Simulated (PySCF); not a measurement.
# quartet BH3O− at 6 levels

We compute a comparison of 6 runs (U-wB97X-V/STO-3G, UM06-2X/STO-3G, UPBE/STO-3G, USVWN5/STO-3G, UMP2/STO-3G, FCI/STO-3G) of quartet BH3O−. 

The results are computed with PySCF 2.14.0.

8 further runs of the same task are left out: 8 set aside as unsound or not needed.

## Step 1: The system as given

BH3O−: 5 atoms, total charge -1, spin state quartet. As SMILES of the parent species, `[BH2-]O`. Geometry: relaxed at GFN2-xTB. That shape belongs to the parent species and isn't relaxed for this state.

Bond lengths: B1–O2 1.527 Å, B1–H3 1.267 Å, B1–H4 1.267 Å, O2–H5 0.963 Å. Angles: B1–O2–H5 108.2°, O2–B1–H3 111.7°, O2–B1–H4 111.8°, H3–B1–H4 109.5°.

## Step 2: A single-point energy at U-wB97X-V/STO-3G (run 1)

File input.py:

```python
from pyscf import gto, dft

mol = gto.M(
    atom='''
B   -0.558550  -0.234200   0.180320
O    0.255120   1.054670   0.280220
H    0.033680  -1.207330   0.735040
H   -0.823360  -0.530130  -1.022660
H    1.093110   0.916990  -0.172930
''',
    spin=3,
    basis='sto-3g',
    max_memory=1860,
    verbose=3,
    charge=-1,
)

mf = dft.UKS(mol)
mf.xc = 'wb97x-v'
mf.conv_tol = 1e-10
mf.nlcgrids.level = 1
mf.grids.level = 5
mf.kernel()
if not mf.converged:
    mf = mf.newton().run(mf.mo_coeff, mf.mo_occ)

e_final = mf.e_tot
print('E(%s) = %.9f' % ('WB97X-V', e_final))
```

Command:

```
$ OMP_NUM_THREADS=1 python input.py
```

The program printed:

```text
WARN: HOMO 0.310099038069404 >= LUMO -0.269035402912917

WARN: HOMO 0.659696274910465 >= LUMO 0.504130229670946

WARN: HOMO 0.509318849533905 >= LUMO 0.366350189197883

WARN: HOMO 0.474579856313251 >= LUMO 0.389068993279378

WARN: HOMO 0.461383632823973 >= LUMO 0.397106603956691

WARN: HOMO 0.459322698910118 >= LUMO 0.398647294141653

WARN: HOMO 0.46055944889337 >= LUMO 0.398668198293109

WARN: HOMO 0.459055026504254 >= LUMO 0.399595124310352

WARN: HOMO 0.460248103070245 >= LUMO 0.399419293368279

WARN: HOMO 0.460078682922337 >= LUMO 0.399434926852375

WARN: HOMO 0.460062068797853 >= LUMO 0.399436787378276

WARN: HOMO 0.460057046406018 >= LUMO 0.399440502965879

WARN: HOMO 0.460056547437286 >= LUMO 0.399440880747735

WARN: HOMO 0.460056181019477 >= LUMO 0.399440797238388

WARN: HOMO 0.460056229477568 >= LUMO 0.399440707599435

WARN: HOMO 0.460056223387487 >= LUMO 0.399440689512201

converged SCF energy = -99.8928025777416  <S^2> = 3.7508369  2S+1 = 4.0004184
E(WB97X-V) = -99.892802578
```

It took 20 s on 1 thread of Intel Xeon 6975P-C (Granite Rapids), shared host; peak memory 0.18 GiB.

## Step 3: A single-point energy at UM06-2X/STO-3G (run 2)

File run.py:

```python
from pyscf import gto, dft

molecule = gto.Mole()
molecule.atom = '''
B       -0.558550      -0.234200       0.180320
O        0.255120       1.054670       0.280220
H        0.033680      -1.207330       0.735040
H       -0.823360      -0.530130      -1.022660
H        1.093110       0.916990      -0.172930
'''
molecule.verbose = 3
molecule.spin = 3
molecule.charge = -1
molecule.max_memory = 1860
molecule.basis = 'sto-3g'
molecule.build()

myscf = dft.UKS(molecule)
myscf.xc = 'm06-2x'
myscf.conv_tol = 1e-10
myscf.grids.level = 5
myscf.kernel()
if not myscf.converged:
    myscf = myscf.newton().run(myscf.mo_coeff, myscf.mo_occ)

e_final = myscf.e_tot
print('E(%s) = %.9f' % ('M06-2X', e_final))
```

Command:

```
$ OMP_NUM_THREADS=1 python run.py
```

The program printed:

```text
WARN: HOMO 0.27900671100237 >= LUMO -0.272179837083325

WARN: HOMO 0.693560379107322 >= LUMO 0.484684026903884

WARN: HOMO 0.554683139815446 >= LUMO 0.329686471427025

WARN: HOMO 0.516667729884434 >= LUMO 0.345230601182352

WARN: HOMO 0.501761223690794 >= LUMO 0.355530664719786

WARN: HOMO 0.493958369619845 >= LUMO 0.366691973342943

WARN: HOMO 0.495944932209947 >= LUMO 0.366843562921901

WARN: HOMO 0.494781127153307 >= LUMO 0.367381786306215

WARN: HOMO 0.495331440450257 >= LUMO 0.367170734175055

WARN: HOMO 0.495225339767479 >= LUMO 0.367247762902093

WARN: HOMO 0.495228221249573 >= LUMO 0.367244435902429

WARN: HOMO 0.495227715240661 >= LUMO 0.367246382053067

WARN: HOMO 0.495227959155051 >= LUMO 0.367246165123396

WARN: HOMO 0.495227871649226 >= LUMO 0.367246162598859

WARN: HOMO 0.495227869198529 >= LUMO 0.367246099326439

converged SCF energy = -99.9121776676531  <S^2> = 3.7514617  2S+1 = 4.0007308
E(M06-2X) = -99.912177668
```

It took 4.8 s on 1 thread of Intel Xeon 6975P-C (Granite Rapids), shared host; peak memory 0.19 GiB.

Runs 3 to 5 aren't shown in full; the table further down has their settings and results.

## Step 4: A single-point energy at FCI/STO-3G (run 6)

File run.py:

```python
from pyscf import gto, mcscf

mol = gto.M(
    atom='''
B   -0.558550  -0.234200   0.180320
O    0.255120   1.054670   0.280220
H    0.033680  -1.207330   0.735040
H   -0.823360  -0.530130  -1.022660
H    1.093110   0.916990  -0.172930
''',
    spin=3,
    max_memory=1860,
    verbose=3,
    basis='sto-3g',
    charge=-1,
)

mf = mol.ROHF()
mf.conv_tol = 1e-10
mf.kernel()
if not mf.converged:
    mf = mf.newton().run(mf.mo_coeff, mf.mo_occ)

cas = mcscf.CASCI(mf, mf.mo_coeff.shape[-1] - 2, (mol.nelec[0] - 2, mol.nelec[1] - 2))  # full CI above the frozen core
cas.fix_spin_(ss=3.75)
cas.kernel()
etot = cas.e_tot
print('E = %.10f Eh' % etot)
```

Command:

```
$ OMP_NUM_THREADS=1 python run.py
```

The program printed:

```text
converged SCF energy = -99.3770472156698
CASCI E = -99.4484716426708  E(CI) = -35.5017526892888  S^2 = 3.7500000
E = -99.4484716427 Eh
```

It took 1 s on 1 thread of Intel Xeon 6975P-C (Granite Rapids), shared host; peak memory 0.13 GiB.

## Step 5: The series

```csv
run,level,nlc grid,integration grid,energy (Eh),HOMO energy (eV),⟨S²⟩,wall time
1,U-wB97X-V/STO-3G,1,5,-99.892803,12.52,3.751,20 s
2,UM06-2X/STO-3G,–,5,-99.912178,13.48,3.751,4.8 s
3,UPBE/STO-3G,–,5,-99.803426,16.56,3.751,2.4 s
4,USVWN5/STO-3G,–,5,-99.045640,16.92,3.751,1.8 s
5,UMP2/STO-3G,–,–,-99.424175,10.61,3.753,0.52 s
6,FCI/STO-3G,–,–,-99.448472,–,–,1 s
```

## Step 6: Outcome

```
                                          quantity         value
                               run 6: total energy  -99.44847 Eh
run 6: correlation energy (2 core orbitals frozen)     -71.4 mEh
```

In words: Against full CI in this basis: UMP2 +24.3 mEh. Totals of different functionals can't be ranked against each other. In runs 1, 2, 3, 4, 5, 6 the HOMO lies above zero, so the outermost electron may be held by the basis alone. In runs 1, 2, 3, 4, 5, 6 the basis is minimal, so the values are rough. All runs together took 31 s, the longest 20 s.
